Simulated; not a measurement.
Input file:

```yaml
crystal:
  periodic: [false, false, false]
  atoms:
    - {symbol: Ge, position_ang: [-0.020974, 0.046550, 1.253117]}
    - {symbol: As, position_ang: [0.046376, -0.027318, -1.191872]}
    - {symbol: H, position_ang: [0.082884, -1.504100, 1.220941]}
    - {symbol: H, position_ang: [-1.120420, -1.037807, -1.424638]}
    - {symbol: H, position_ang: [-0.898104, 1.217717, -1.512185]}
basis:
  gaussian: {orbitals: cc-pVDZ}
magnetization: {spin_polarized: false}
hamiltonian: {pseudopotentials: {relativity: none}}
correlation: {method: ccsd_t, electrons: outside_noble_gas}
output: {forces: true}
```

```sh
$ dft run in.yaml --threads 1 --pin off --events-out ev --progress --plain --max-ram 2393MiB
```

The program prints:

```
788 factors; integrals over basis functions are off by at most 1.2e-3 eV
mean field evaluation 1: about -117313.5073 eV, gradient 9.8e0 eV
mean field evaluation 2: about -117313.5095 eV, gradient 9.8e0 eV
mean field evaluation 4: about -117314.1269 eV, gradient 1.3e0 eV
mean field evaluation 8: about -117314.1420 eV, gradient 8.9e-3 eV
mean field evaluation 16: about -117314.1379 eV, gradient 3.2e-1 eV
mean field -117314.14203238 eV, -4311.2152013083 hartree, gradient 1.7e-6 eV, S^2 0.000000; 0 other end points of the search recorded, 0 dependent functions left out; unrestricted orbitals would lower it
28 core orbitals not correlated: weight in the atoms' cores, before any rotation towards them, 0.999 or more for the frozen orbitals, at most 0.000 for the correlated occupied ones
reference -117314.14203238 eV, -4311.2152013083 hartree; 6, 6 occupied and 35, 35 virtual orbitals, 788 factors
second order -5.20420464 eV of doubles, -0.00000000 eV of singles
cycle   1  -5.97941812 eV  change   -7.8e-1 eV  update   8.2e-2
cycle   2  -6.29515792 eV  change   -3.2e-1 eV  update   3.2e-2
cycle   3  -6.33031696 eV  change   -3.5e-2 eV  update   1.3e-2
cycle   4  -6.32812879 eV  change    2.2e-3 eV  update   5.7e-3
cycle   5  -6.32733422 eV  change    7.9e-4 eV  update   2.8e-3
cycle   6  -6.32703229 eV  change    3.0e-4 eV  update   1.4e-3
cycle   7  -6.32719107 eV  change   -1.6e-4 eV  update   6.4e-4
cycle   8  -6.32736371 eV  change   -1.7e-4 eV  update   2.6e-4
cycle   9  -6.32731229 eV  change    5.1e-5 eV  update   9.5e-5
cycle  10  -6.32732066 eV  change   -8.4e-6 eV  update   4.1e-5
cycle  11  -6.32732789 eV  change   -7.2e-6 eV  update   1.9e-5
cycle  12  -6.32732650 eV  change    1.4e-6 eV  update   7.8e-6
cycle  13  -6.32732240 eV  change    4.1e-6 eV  update   3.1e-6
cycle  14  -6.32731916 eV  change    3.2e-6 eV  update   1.3e-6
perturbative correction -0.19202694 eV, -0.0070568598 hartree
the calculation of the forces begins
Total energy: -117320.66137847 eV, -4311.4547828583 hartree
Atom 0 at    -0.020974     0.046550     1.253117 Å, force    -0.088115     0.634875     0.240777 eV/Å
Atom 1 at     0.046376    -0.027318    -1.191872 Å, force    -1.255324     0.548768    -0.785861 eV/Å
Atom 2 at     0.082884    -1.504100     1.220941 Å, force     0.052714    -0.714162     0.115729 eV/Å
Atom 3 at    -1.120420    -1.037807    -1.424638 Å, force     0.535159     0.265433     0.167899 eV/Å
Atom 4 at    -0.898104     1.217717    -1.512185 Å, force     0.755565    -0.734914     0.261457 eV/Å
Dipole moment:    -0.079202    -0.013463     0.090703 e Å
```

Forces (eV/Å):
```
Ge  -0.088  0.635  0.241
As  -1.255  0.549 -0.786
H    0.053 -0.714  0.116
H    0.535  0.265  0.168
H    0.756 -0.735  0.261
```

Ran on 1 thread of Arm Neoverse V2, shared host: 4.3 s wall, 0.16 GiB peak host memory.
